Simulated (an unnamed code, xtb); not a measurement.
Relative energy of two structures of CHO2S+

We compare a, `O=C=[S+]O`, a singlet, with b, a singlet given by its coordinates. Both are isolated ions in the gas phase, relaxed with B3LYP-D3(BJ)/def2-SVP; the shapes shown needn't be the lowest conformers.

a (Å):

```
atom    x (Å)   y (Å)    z (Å)
   C  -0.7180  1.7756  -1.0287
   O  -1.1994  2.7109  -1.4359
   O   0.1854  0.8413   1.1378
   S   0.0552  0.3844  -0.4273
   H  -0.5360  0.4445   1.6729
```

b (Å):

```xyz
5

C     0.2733    1.6822   -0.0449
O     0.3291    0.4843    0.0567
O     0.2916    2.8110   -0.1573
S    -1.0046   -0.7581    0.3429
H    -0.0522   -1.6281    0.7764
```

Close contacts (Å): C1–O2 1.20, C1–O3 1.13, O2–S4 1.85, S4–H5 1.36.

**Question.** Estimate E(b) − E(a) at the level CCSD(T)/def2-TZVPP.

**Answer.** Calculated at CCSD(T)/def2-TZVPP: E(b) − E(a) = +10.2 kcal/mol, so structure a lies lower.

How the difference moves with the method:

```tsv
level	geometry	E(b) − E(a) (kcal/mol)	departure from the last row (kcal/mol)	job, with rough time for the two
GFN2-xTB	GFN2-xTB	−12.4	−22.5	optimisation
HF/STO-3G	GFN2-xTB	−1.9	−12.1	single point, 0.77 s
r2SCAN-D4/def2-SVP	GFN2-xTB	0.0	−10.2	single point, 4.9 s
B3LYP-D3(BJ)/def2-SVP	B3LYP-D3(BJ)/def2-SVP	−1.4	−11.6	optimisation, 1.7 min
HF/def2-TZVPP	B3LYP-D3(BJ)/def2-SVP	+1.5	−8.7	part of the CCSD(T) run
MP2/def2-TZVPP	B3LYP-D3(BJ)/def2-SVP	+11.8	+1.6	part of the CCSD(T) run
CCSD(T)/def2-TZVPP	B3LYP-D3(BJ)/def2-SVP	+10.2		single point, 1.8 min
```

GFN2-xTB, HF/STO-3G, B3LYP-D3(BJ)/def2-SVP put the two in the other order. r2SCAN-D4/def2-SVP finds them nearly level. The largest departure from CCSD(T)/def2-TZVPP is that of GFN2-xTB, 22.5 kcal/mol.

With harmonic frequencies from B3LYP-D3(BJ)/def2-SVP (ideal gas, rigid rotor, one conformer each, 298.15 K, 1 atm): on the last row, ΔE + ΔZPE = +9.0 kcal/mol. A mode under 50 cm⁻¹ makes harmonic enthalpies and free energies unreliable, so none is given.

The correlated steps freeze 8 core orbitals. Run with the unnamed code, xtb 6.7.1; the last row on 1 thread of Intel(R) Xeon(R) Processor @ 2.50GHz (Skylake/Cascade Lake) on a shared host.

Wall time of the runs with 5 atoms in the input: unnamed code (11 runs), 0.35 to 73 s each. They ran on one thread of Intel Xeon at 2.5 GHz (Skylake/Cascade Lake). The times give a sense of scale. The machines were shared, so the times are rough. The unnamed code was a development build.
